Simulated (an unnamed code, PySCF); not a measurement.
This PySCF input computes a B3LYP/def2-TZVPD energy:

```python
from pyscf import gto, scf, dft

mol = gto.M(
    atom='''
    B    -0.03580429    0.45746409   -0.00863950
    F     1.14355334   -0.12987564    0.01306481
    F    -1.10939606   -0.30654481   -0.00482273
    H    -0.12839400    1.64046361   -0.03098121
    ''',
    basis='def2-tzvpd',
    charge=0,
    spin=0,
    verbose=4,
)

mf = dft.RKS(mol, xc='b3lyp').density_fit(auxbasis='def2-universal-jkfit')
mf.grids.level = 3
mf.conv_tol = 1e-9
mf.max_cycle = 100
mf.max_memory = 1500
mf.kernel()
if not mf.converged:
    mf = mf.newton()
    mf.kernel(mf.make_rdm1())
mf.analyze()
```

Problem. Write an input for the same energy in the unnamed code and say what it gives.

Solution. 
Unnamed-code input:
```yaml
crystal:
  periodic: [false, false, false]
  atoms:
    - {symbol: B, position_ang: [-0.03580429, 0.45746409, -0.00863950]}
    - {symbol: F, position_ang: [1.14355334, -0.12987564, 0.01306481]}
    - {symbol: F, position_ang: [-1.10939606, -0.30654481, -0.00482273]}
    - {symbol: H, position_ang: [-0.12839400, 1.64046361, -0.03098121]}
basis:
  gaussian:
    orbitals: def2-TZVPD
hamiltonian:
  xc: {name: B3LYP}
output: {forces: true}
```
It gives -225.35771 Eh, and PySCF -225.35775 Eh, a difference of 0.04 mEh, from the treatment of integrals and grids.
